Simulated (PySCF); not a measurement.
Geometries of 2 isomers of C5H8O, from PBE0-D3(BJ)/def2-SVP geometry optimisation, gas phase (PySCF). One conformer each, no zero-point energy, no frequencies.

Problem. Which is lower in electronic energy at this level?
A.
```xyz
14
angstrom
C      2.539    0.649   -0.594
C      1.334    0.364   -0.081
C      0.290   -0.327   -0.821
C     -0.929   -0.675   -0.367
C     -1.504   -0.420    0.990
O     -2.760    0.207    0.916
H      2.805    0.362   -1.617
H      3.300    1.174   -0.011
H      1.117    0.665    0.950
H      0.542   -0.588   -1.856
H     -1.611   -1.191   -1.052
H     -1.680   -1.384    1.498
H     -0.798    0.142    1.629
H     -2.645    1.023    0.416
```
B.
```xyz
14
angstrom
C      2.023   -0.392    0.074
C      0.591   -0.686   -0.217
C     -0.497    0.090   -0.023
C     -1.884   -0.354   -0.371
C     -0.399    1.444    0.556
O     -1.361    2.152    0.746
H      2.199    0.589    0.531
H      2.617   -0.447   -0.854
H      2.438   -1.161    0.747
H      0.410   -1.678   -0.652
H     -2.526   -0.355    0.523
H     -1.888   -1.359   -0.814
H     -2.349    0.352   -1.077
H      0.625    1.805    0.818
```

Solution. B. That is `C/C=C(/C)C=O`, 20.3 kcal/mol below the other.

```
      SMILES                     atoms numbered as above      E (Eh)  relative (kcal/mol)  relative (kJ/mol)  dipole (D)
C/C=C(/C)C=O  [CH3:1]/[CH:2]=[C:3](/[CH3:4])[CH:5]=[O:6]  -270.04000                  0.0                0.0        3.36
  C=C/C=C\CO  [CH2:1]=[CH:2]/[CH:3]=[CH:4]\[CH2:5][OH:6]  -270.00760                 20.3               85.1        1.48
```

As drawn, the lower has a C=O bond, which the higher lacks; the higher has an O–H bond, which the lower lacks.

Of two timed runs behind this (PBE0-D3(BJ)/def2-SVP geometry optimisation; inputs of 14 atoms), the shorter took 38 s of wall time and the longer 60 s, on one thread (processor not recorded).
